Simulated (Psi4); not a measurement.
# CAM-B3LYP/6-311+G(d,p) run of [H2PO3]− (SMILES O=[PH]([O-])O)

What is the vertical singlet–triplet gap of [H2PO3]− at CAM-B3LYP/6-311+G**? 

The results are computed with Psi4 1.11.

2 further runs of the same task are left out: 1 that didn't finish, 1 set aside as unsound or not needed.

**1. Starting point**

[H2PO3]−: 6 atoms, total charge -1, spin state singlet. As SMILES, `O=[PH]([O-])O`. Geometry: relaxed at GFN2-xTB. This is one conformer, not always the lowest.

Bond lengths: O1–P2 1.478 Å, P2–O3 1.490 Å, P2–O4 1.669 Å, P2–H5 1.411 Å, O4–H6 0.954 Å. Angles: O1–P2–O3 121.5°, O1–P2–O4 109.9°, O3–P2–O4 106.6°, O1–P2–H5 109.7°, O3–P2–H5 109.4°, O4–P2–H5 96.9°, P2–O4–H6 99.6°.

**2. Energy and forces at CAM-B3LYP/6-311+G(d,p)**

Contents of run.py:

```python
import psi4

psi4.set_memory(1600000000)
psi4.set_num_threads(1)
psi4.core.set_output_file('psi4.out', False)

mol = psi4.geometry("""
-1 1
O      0.714860    -1.359840     0.938330
P      0.227570    -0.367700    -0.042200
O     -0.699720    -0.752210    -1.142740
O     -0.483020     0.915680     0.752800
H      1.319120     0.348530    -0.576460
H     -1.078800     1.215540     0.070270
symmetry c1
""")

psi4.set_options({
    'basis': '6-311+G**',
    'puream': True,
    'e_convergence': 1e-09,
    'd_convergence': 1e-08,
    'scf_type': 'pk',
    'dft_radial_points': 99,
    'dft_spherical_points': 590,
})

energy_value = psi4.gradient("cam-b3lyp")
print('gradient / Eh bohr^-1')
print(energy_value.np.round(6))
```

Launch:

```
python run.py
```

psi4.out:

```text
[...]
  Running in c1 symmetry.
[...]
  Nuclear repulsion =  185.893228689785616
[...]
  Multiplicity = 1
[...]
  Nalpha       = 21
  Nbeta        = 21
[...]
    Number of basis functions: 108
[...]
   @RKS iter   1:  -567.90861477376961   -5.12164e-02   1.08974e-02 ADIIS/DIIS
[...]
   @RKS iter  12:  -568.38670883948942   -7.50333e-12   3.48342e-09 DIIS
[...]
    Orbital Energies [Eh]
    ---------------------
    Doubly Occupied:
       1A    -77.015008     2A    -19.031265     3A    -18.948544
       4A    -18.945175     5A     -6.502799     6A     -4.666832
       7A     -4.663841     8A     -4.663732     9A     -0.951730
      10A     -0.865378    11A     -0.821420    12A     -0.469931
      13A     -0.383697    14A     -0.329434    15A     -0.297166
      16A     -0.250282    17A     -0.222612    18A     -0.187011
      19A     -0.162942    20A     -0.159586    21A     -0.145410
[...]
  @RKS Final Energy:  -568.38670883948942
   => Energetics <=
    Nuclear Repulsion Energy =            185.8932286897856159
    One-Electron Energy =               -1163.2897111777015198
    Two-Electron Energy =                 446.6101476986563625
    DFT Exchange-Correlation Energy =     -37.6003740502298882
    Empirical Dispersion Energy =           0.0000000000000000
    VV10 Nonlocal Energy =                  0.0000000000000000
    Total Energy =                       -568.3867088394895291
[...]
 Multipole Moments:
 ------------------------------------------------------------------------------------
     Multipole            Electronic (a.u.)      Nuclear  (a.u.)        Total (a.u.)
 ------------------------------------------------------------------------------------
 L = 1.  Multiply by 2.5417464519 to convert [e a0] to [Debye]
 Dipole X            :         -0.0555808            0.0159717           -0.0396092
 Dipole Y            :         -0.9162892            2.1453519            1.2290627
 Dipole Z            :          0.2283909           -0.5163194           -0.2879284
 Magnitude           :                                                    1.2629596
[...]
  -Total Gradient:
     Atom            X                  Y                   Z
    ------   -----------------  -----------------  -----------------
       1       -0.009159366036     0.008473941339    -0.015799029335
       2       -0.004672683839     0.000378068799    -0.002359587012
       3        0.010609608366    -0.002422178989     0.015005540163
       4       -0.001474999334     0.002422829890    -0.001903013883
       5       -0.005838779115    -0.000291201241     0.003897343803
       6        0.010492795175    -0.008580229987     0.001164627138
[...]
```

On the terminal:

```text
gradient / Eh bohr^-1
[[-0.009159  0.008474 -0.015799]
 [-0.004673  0.000378 -0.00236 ]
 [ 0.01061  -0.002422  0.015006]
 [-0.001475  0.002423 -0.001903]
 [-0.005839 -0.000291  0.003897]
 [ 0.010493 -0.00858   0.001165]]
```

Wall time 23 s (1 thread of AMD EPYC 9R45 (Zen 5), shared host); peak memory 0.71 GiB.

**3. The triplet: the energy at UCAM-B3LYP/6-311+G(d,p)**

Contents of input.inp:

```
memory 1600 mb

molecule geom {
  -1 3
  O      0.714860    -1.359840     0.938330
  P      0.227570    -0.367700    -0.042200
  O     -0.699720    -0.752210    -1.142740
  O     -0.483020     0.915680     0.752800
  H      1.319120     0.348530    -0.576460
  H     -1.078800     1.215540     0.070270
  units angstrom
  symmetry c1
  no_reorient
  no_com
}

set {
  basis 6-311+G**
  reference uks
  puream true
  e_convergence 1e-09
  d_convergence 1e-08
  scf_type pk
  dft_radial_points 99
  dft_spherical_points 590
  maxiter 200
}

e, wfn = energy('cam-b3lyp', return_wfn=True)
oeprop(wfn, 'QUADRUPOLE', 'DIPOLE', 'LOWDIN_CHARGES')
```

Launch:

```
psi4 input.inp input.out -n 1
```

input.out:

```text
[...]
  Running in c1 symmetry.
[...]
  Nuclear repulsion =  185.893228689785616
[...]
  Multiplicity = 3
[...]
  Nalpha       = 22
  Nbeta        = 20
[...]
    Number of basis functions: 108
[...]
   @UKS iter   1:  -567.61339177146965    2.44007e-01   1.05236e-02 DIIS/ADIIS
[...]
   @UKS iter  61:  -568.15841365127176   -1.28466e-11   6.87738e-09 DIIS
[...]
   @S^2 Observed:                2.007022897E+00
[...]
    Orbital Energies [Eh]
    ---------------------
    Alpha Occupied:
       1A    -77.110757     2A    -19.170867     3A    -19.087304
       4A    -19.024659     5A     -6.602335     6A     -4.765619
       7A     -4.764119     8A     -4.762167     9A     -1.074915
      10A     -0.986076    11A     -0.921962    12A     -0.560309
      13A     -0.472922    14A     -0.460316    15A     -0.411354
      16A     -0.387904    17A     -0.334380    18A     -0.315847
      19A     -0.272548    20A     -0.244078    21A     -0.239022
      22A      0.050914
    Alpha Virtual:
      23A      0.146569    24A      0.158144    25A      0.168805
[...]
  @UKS Final Energy:  -568.15841365127176
   => Energetics <=
    Nuclear Repulsion Energy =            185.8932286897856159
    One-Electron Energy =               -1158.9974914745548631
    Two-Electron Energy =                 442.4116194804610700
    DFT Exchange-Correlation Energy =     -37.4657703469635237
    Empirical Dispersion Energy =           0.0000000000000000
    VV10 Nonlocal Energy =                  0.0000000000000000
    Total Energy =                       -568.1584136512716441
[...]
 Multipole Moments:
 ------------------------------------------------------------------------------------
     Multipole            Electronic (a.u.)      Nuclear  (a.u.)        Total (a.u.)
 ------------------------------------------------------------------------------------
 L = 1.  Multiply by 2.5417464519 to convert [e a0] to [Debye]
 Dipole X            :          0.4717862           -0.1685069            0.3032793
 Dipole Y            :         24.9225790          -25.5536137           -0.6310346
 Dipole Z            :         -5.4350937            6.1376982            0.7026045
 Magnitude           :                                                    0.9918851
 L = 2.  Multiply by 1.3450342976 to convert [e a0^2] to [Debye ang]
 Quadrupole XX       :        -81.7433521           48.3959217          -33.3474304
 Quadrupole XY       :         34.7716226          -32.8935736            1.8780490
[...]
```

It took 97 s on 1 thread of AMD EPYC 9R45 (Zen 5), shared host; peak memory 0.73 GiB.

**4. What came out**

Level: CAM-B3LYP/6-311+G**.

```
                                                      quantity          value
                                         singlet: total energy  -568.38671 Eh
                                          singlet: HOMO energy       -3.96 eV
                                          singlet: LUMO energy        4.57 eV
singlet: HOMO–LUMO gap (to an unbound level, set by the basis)        8.53 eV
                             singlet: largest force on an atom     1.035 eV/Å
                                         triplet: total energy  -568.15841 Eh
                   triplet: HOMO energy (highest over α and β)        1.39 eV
                                                 triplet: ⟨S²⟩          2.007
              vertical energy of the triplet above the singlet       6.212 eV
```

In words: At this shape the triplet lies 6.21 eV (143 kcal/mol) above the singlet. For an anion a state so high probably lies above electron detachment. The largest force (singlet) is 1.04 eV/Å: the shape isn't a stationary point for this species at this level. The HOMO (triplet) lies at positive energy, 1.39 eV; only total energies tell whether the electron is bound.
